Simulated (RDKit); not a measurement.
**One shape, several levels: C5H5N (SMILES CC1=CC1C#N)**

Wanted: a comparison of 3 runs (MMFF94, UFF, extended Hückel) of C5H5N. The job is set up through a Python script.

Program for the calculation: RDKit 2026.09.1.

1 further run of the same task is left out (set aside as unsound or not needed).

## (1) The structure to begin with

C5H5N has 11 atoms, charge 0, and is taken as a singlet. SMILES: `CC1=CC1C#N`. Geometry: relaxed at GFN2-xTB.

Bond lengths: C1–C2 1.461 Å, C2–C3 1.295 Å, C2–C4 1.519 Å, C3–C4 1.517 Å, C4–C5 1.421 Å, C5–N6 1.146 Å, C1–H7 1.088 Å, C1–H8 1.091 Å, C1–H9 1.090 Å, C3–H10 1.060 Å, C4–H11 1.089 Å. Some angles: C1–C2–C3 154.8°, C1–C2–C4 140.5°, C3–C2–C4 64.6°, C2–C3–C4 64.8°, C2–C4–C3 50.5°, C2–C4–C5 119.1°, C3–C4–C5 119.5°, C4–C5–N6 179.1°, C2–C1–H7 110.6°, C2–C1–H8 110.0°.

## (2) A single-point energy at MMFF94 (run 1)

Input file mol.sdf:

```

     RDKit          3D

 11 11  0  0  0  0  0  0  0  0999 V2000
   -0.4198   -1.1576    1.1634 C   0  0  0  0  0  0  0  0  0  0  0  0
    0.2943   -0.3562    0.1730 C   0  0  0  0  0  0  0  0  0  0  0  0
    1.3435    0.1789   -0.3663 C   0  0  0  0  0  0  0  0  0  0  0  0
    0.0329    0.4815   -1.0671 C   0  0  2  0  0  0  0  0  0  0  0  0
   -0.5571    1.7659   -0.9212 C   0  0  0  0  0  0  0  0  0  0  0  0
   -1.0394    2.7972   -0.7875 N   0  0  0  0  0  0  0  0  0  0  0  0
    0.2693   -1.5432    1.9123 H   0  0  0  0  0  0  0  0  0  0  0  0
   -0.9244   -1.9921    0.6746 H   0  0  0  0  0  0  0  0  0  0  0  0
   -1.1801   -0.5471    1.6514 H   0  0  0  0  0  0  0  0  0  0  0  0
    2.3839    0.3763   -0.4196 H   0  0  0  0  0  0  0  0  0  0  0  0
   -0.2029   -0.0036   -2.0129 H   0  0  0  0  0  0  0  0  0  0  0  0
  2  1  1  0
  3  2  2  0
  4  3  1  0
  4  2  1  0
  5  4  1  0
  6  5  3  0
  7  1  1  0
  8  1  1  0
  9  1  1  0
 10  3  1  0
  4 11  1  6
M  END
$$$$
```

Input file job.py:

```python
# MMFF94 energy with RDKit
import json
import numpy as np
from rdkit import Chem
from rdkit.Chem import AllChem

mol = Chem.MolFromMolFile("mol.sdf", removeHs=False)
symbols = [a.GetSymbol() for a in mol.GetAtoms()]
start = mol.GetConformer().GetPositions().copy()

props = AllChem.MMFFGetMoleculeProperties(mol, mmffVariant="MMFF94")
ff = AllChem.MMFFGetMoleculeForceField(mol, props)
e = ff.CalcEnergy()
g = np.array(ff.CalcGrad()).reshape(-1, 3)
print(f"MMFF94 energy {e:.5f} kcal/mol, gradient norm {np.linalg.norm(g):.4f} kcal/mol/angstrom")
print("atom  type  charge   gradient")
for i, a in enumerate(symbols):
    print(f"{a:<2}{i + 1:<3} {props.GetMMFFAtomType(i):4d} {props.GetMMFFPartialCharge(i):8.4f}  " + " ".join(f"{c:9.4f}" for c in g[i]))
names = ["Bond", "Angle", "StretchBend", "Oop", "Torsion", "VdW", "Ele"]
terms = []
for name in names:
    for other in names:
        getattr(props, f"SetMMFF{other}Term")(other == name)
    terms.append(AllChem.MMFFGetMoleculeForceField(mol, props).CalcEnergy())
    print(f"{name:<12} {terms[-1]:11.5f} kcal/mol")
json.dump(dict(symbols=symbols, start=start.tolist(), energy=e, gradient=g.tolist(), charges_other=[props.GetMMFFPartialCharge(i) for i in range(len(symbols))], atom_types=[str(props.GetMMFFAtomType(i)) for i in range(len(symbols))], energy_term_names=names, energy_terms=terms), open("results.json", "w"))
```

Started as:

```console
$ python job.py
```

The program printed:

```text
MMFF94 energy 50.19862 kcal/mol, gradient norm 108.1187 kcal/mol/angstrom
atom  type  charge   gradient
C 1      1   0.1382    -3.9607  -13.5529   17.5365
C 2      2  -0.1782     6.5322   -1.8178   34.9987
C 3      2  -0.1900    29.1445    2.8278   25.9549
C 4     22   0.0850   -34.3948   14.2198  -70.6532
C 5      4   0.4521     0.5212   12.8964   12.8733
N 6     42  -0.5571    14.8778  -31.8408   -2.4649
H 7      5   0.0000    -0.9612    1.7582   -2.9687
H 8      5   0.0000     0.0119    2.7396   -0.2525
H 9      5   0.0000     0.8676   -0.5377   -3.2993
H 10     5   0.1500    -1.1033    1.1021   -1.1378
H 11     5   0.1000   -11.5351   12.2053  -10.5870
Bond             4.69380 kcal/mol
Angle           36.67269 kcal/mol
StretchBend     -0.27880 kcal/mol
Oop              0.00032 kcal/mol
Torsion         -1.45874 kcal/mol
VdW             -0.03226 kcal/mol
Ele             10.60160 kcal/mol
```

Wall time 0.2 s (1 thread of Arm Neoverse V1, shared host).

## (3) The energy at UFF (run 2)

Input file mol.xyz:

```xyz
11

C     -0.419820    -1.157620     1.163360
C      0.294260    -0.356170     0.173030
C      1.343460     0.178900    -0.366340
C      0.032860     0.481540    -1.067100
C     -0.557060     1.765910    -0.921230
N     -1.039450     2.797160    -0.787520
H      0.269320    -1.543170     1.912320
H     -0.924440    -1.992120     0.674600
H     -1.180140    -0.547110     1.651430
H      2.383900     0.376290    -0.419630
H     -0.202890    -0.003620    -2.012920
```

Input file ff.py:

```python
import json
import numpy as np
from rdkit import Chem
from rdkit.Chem import AllChem
from rdkit.Chem import rdDetermineBonds

mol = Chem.MolFromXYZFile("mol.xyz")
rdDetermineBonds.DetermineBonds(mol, charge=0)
print("perceived SMILES:", Chem.MolToSmiles(Chem.RemoveHs(mol)))
symbols = [a.GetSymbol() for a in mol.GetAtoms()]
start = mol.GetConformer().GetPositions().copy()

ff = AllChem.UFFGetMoleculeForceField(mol)
e = ff.CalcEnergy()
g = np.array(ff.CalcGrad()).reshape(-1, 3)
print(f"UFF energy {e:.5f} kcal/mol, gradient norm {np.linalg.norm(g):.4f} kcal/mol/angstrom")
json.dump(dict(symbols=symbols, start=start.tolist(), energy=e, gradient=g.tolist()), open("results.json", "w"))
```

Started as:

```console
$ python ff.py
```

The program printed:

```text
perceived SMILES: CC1=C[C@@H]1C#N
UFF energy 147.86124 kcal/mol, gradient norm 443.2542 kcal/mol/angstrom
```

Run time: 0.2 s. Hardware: 1 thread of Arm Neoverse V1, shared host.

## (4) Energy and one-electron properties at extended Hückel (run 3)

mol.xyz is that of step 3.

Input file job.py:

```python
# eht eht with RDKit
import json
import numpy as np
from rdkit import Chem
from rdkit.Chem import AllChem
from rdkit.Chem import rdDetermineBonds
from rdkit.Chem import rdEHTTools

molecule = Chem.MolFromXYZFile("mol.xyz")
symbols = [a.GetSymbol() for a in molecule.GetAtoms()]
start = molecule.GetConformer().GetPositions().copy()

ok, res = rdEHTTools.RunMol(molecule, keepOverlapAndHamiltonianMatrices=True)
if not ok:
    raise RuntimeError("the extended Hueckel run failed")
eps = np.array(res.GetOrbitalEnergies())
nel = res.numElectrons
homo = (nel + 1) // 2 - 1
print(f"{res.numOrbitals} orbitals, {nel} valence electrons, sum of one-electron energies {res.totalEnergy:.4f} eV")
for i in range(max(0, homo - 3), min(len(eps), homo + 6)):
    print(f"{i + 1:4d} {eps[i]:10.4f} eV", "(HOMO)" if i == homo else "(LUMO)" if i == homo + 1 else "")
q = np.array(res.GetAtomicCharges())
print("Mulliken charges:", " ".join(f"{a}{i + 1}={c:+.3f}" for i, (a, c) in enumerate(zip(symbols, q))))
op = res.GetReducedOverlapPopulationMatrix()
pairs = [(k, i, op[i * (i + 1) // 2 + k]) for i in range(len(symbols)) for k in range(i) if abs(op[i * (i + 1) // 2 + k]) > 0.1]
print("reduced overlap populations above 0.1")
for k, i, p in pairs:
    print(f"  {symbols[k]}{k + 1}-{symbols[i]}{i + 1} {p:7.3f}")
json.dump(dict(symbols=symbols, start=start.tolist(), energy=res.totalEnergy * 23.060548, homo=eps[homo], lumo=eps[homo + 1] if homo + 1 < len(eps) else None, orbital_energies=eps.round(4).tolist(), charges_mulliken=q.tolist(), bond_orders=[[k + 1, i + 1, round(p, 4)] for k, i, p in pairs], nel=nel), open("results.json", "w"))
```

Started as:

```console
$ python job.py
```

The program printed:

```text
29 orbitals, 30 valence electrons, sum of one-electron energies -542.7147 eV
  12   -14.1449 eV
  13   -13.3764 eV
  14   -12.8330 eV
  15   -12.3039 eV (HOMO)
  16    -7.9190 eV (LUMO)
  17    -7.7647 eV
  18    -7.3409 eV
  19    -1.9794 eV
  20     5.5189 eV
Mulliken charges: C1=-0.034 C2=+0.167 C3=-0.114 C4=+0.064 C5=+0.750 N6=-1.040 H7=+0.031 H8=+0.036 H9=+0.036 H10=+0.083 H11=+0.022
reduced overlap populations above 0.1
  C1-C2   0.825
  C2-C3   1.333
  C2-C4   0.547
  C3-C4   0.545
  C4-C5   0.977
  C5-N6   1.655
  C1-H7   0.784
  C1-H8   0.775
  C1-H9   0.776
  C3-H10   0.790
  C4-H11   0.784
```

Wall time 0.2 s (1 thread of Arm Neoverse V1, shared host).

Atomic charges (e):

```tsv
atom	Mulliken
C1	-0.034
C2	+0.167
C3	-0.114
C4	+0.064
C5	+0.750
N6	-1.040
H7	+0.031
H8	+0.036
H9	+0.036
H10	+0.083
H11	+0.022
```

## (5) All runs side by side

```tsv
run	level	task	energy (Eh)	largest force (eV/Å)	wall time
1	MMFF94	energy	0.079997	3.463	0.2 s
2	UFF	energy	0.235632	12.067	0.2 s
3	extended Hückel	properties	-19.944398	–	0.2 s
```

## (6) What came out

| quantity | value |
| --- | --- |
| run 3: sum of orbital energies | -19.94440 Eh |
| run 3: HOMO energy | -12.30 eV |
| run 3: LUMO energy | -7.92 eV |
| run 3: HOMO–LUMO gap | 4.38 eV |

In words: Force-field and semi-empirical energies have zeros of their own, so their totals don't compare. All runs together took 0.6 s, the longest 0.2 s.
